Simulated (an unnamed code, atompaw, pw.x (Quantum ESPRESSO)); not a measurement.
## What a changed setting does to a pw.x run (bcc Cm)

Potential: PAW, atompaw 4.2.0.5, PBE; core [Xe] 4f14 5d10, reference 5f7 6s2 6p6 6d1 7s2 7p0; waves: 6s (bound): rc 1.75 bohr; 7s (bound): rc 2.55 bohr; 6p (bound): rc 2.60 bohr; 7p (bound, empty): rc 2.60 bohr; 6d (bound): rc 2.60 bohr; 6d channel at 1.95 Ry: rc 2.60 bohr; 5f (bound): rc 1.60 bohr; 5f channel at 0.25 Ry: rc 2.60 bohr; local part: bessel scheme, radius 2.30 bohr; core correction: smooth core density matched at 1.95 bohr; augmentation: besselshape compensation charge, radius 2.40 bohr; PAW radius 2.60 bohr; waves and projectors: custom polynom vanderbiltortho.

The reference run (k-mesh 12³, cutoffs 145/900 Ry, Fermi–Dirac 0.01 Ry, mixing_beta 0.4, conv_thr 1e-9, no spin) gives -12.44 GPa at 29.973 Å³/atom, where all-electron LAPW gives -12.09 GPa. This run, with its own iteration cap, changes startingwfc to atomic.

```
&control
  calculation='scf', prefix='x', pseudo_dir='./', outdir='./tmp', tstress=.true., disk_io='none'
/
&system
  ibrav=0, nat=1, ntyp=1, ecutwfc=145, ecutrho=900, nbnd=17,
  occupations='smearing', smearing='fd', degauss=0.01
/
&electrons
  conv_thr=1e-09, mixing_beta=0.4, electron_maxstep=60, startingwfc='atomic'
/
ATOMIC_SPECIES
Cm 1.0 Cm.UPF
CELL_PARAMETERS angstrom
  -1.95684641 1.95684641 1.95684641
  1.95684641 -1.95684641 1.95684641
  1.95684641 1.95684641 -1.95684641
ATOMIC_POSITIONS crystal
Cm 0.0000 0.0000 0.0000
K_POINTS automatic
12 12 12 0 0 0
```

```bash
pw.x < Cm.scf.in > Cm.scf.out
```

How does the run end?

It converges in 11 iterations; the free energy moves by +0.0 meV/atom and the pressure by +0.03 GPa. The result is that of the reference run.

```
Message from routine setup:
     using ibrav=0 with symmetry is DISCOURAGED, use correct ibrav instead
     lattice parameter (alat)  =       6.4050  a.u.
     unit-cell volume          =     202.2678 (a.u.)^3
     number of electrons       =        18.00
     number of Kohn-Sham states=           17
     kinetic-energy cutoff     =     145.0000  Ry
     charge density cutoff     =     900.0000  Ry
     scf convergence threshold =      1.0E-09
     Exchange-correlation= SLA PW PBX PBC
     number of k points=    72  Fermi-Dirac smearing, width (Ry)=  0.0100
     iteration #  1     ecut=   145.00 Ry     beta= 0.40
     total energy              =   -1181.68369060 Ry
     estimated scf accuracy    <       0.03480970 Ry
     iteration #  2     ecut=   145.00 Ry     beta= 0.40
     total energy              =   -1181.68280562 Ry
     estimated scf accuracy    <       0.29878093 Ry
     iteration #  3     ecut=   145.00 Ry     beta= 0.40
     total energy              =   -1181.70721085 Ry
     estimated scf accuracy    <       0.00788232 Ry
     [... 5 iterations left out ...]
     iteration #  9     ecut=   145.00 Ry     beta= 0.40
     total energy              =   -1181.70822122 Ry
     estimated scf accuracy    <          6.7E-09 Ry
     iteration # 10     ecut=   145.00 Ry     beta= 0.40
     total energy              =   -1181.70822122 Ry
     estimated scf accuracy    <          1.6E-09 Ry
     iteration # 11     ecut=   145.00 Ry     beta= 0.40
     the Fermi energy is    15.7242 ev
!    total energy              =   -1181.70822122 Ry
     estimated scf accuracy    <          2.7E-11 Ry
     smearing contrib. (-TS)   =      -0.05945405 Ry
     convergence has been achieved in  11 iterations
          total   stress  (Ry/bohr**3)                   (kbar)     P=     -124.14
     Message from routine punch:
     Nothing written, as per user request (disk_io='none')
```

The run took about 1.7 min on one core of a shared host (AMD EPYC 9R45 96-Core Processor, 96 threads, 376 GiB, load 53).

The version of Quantum ESPRESSO was 7.5.
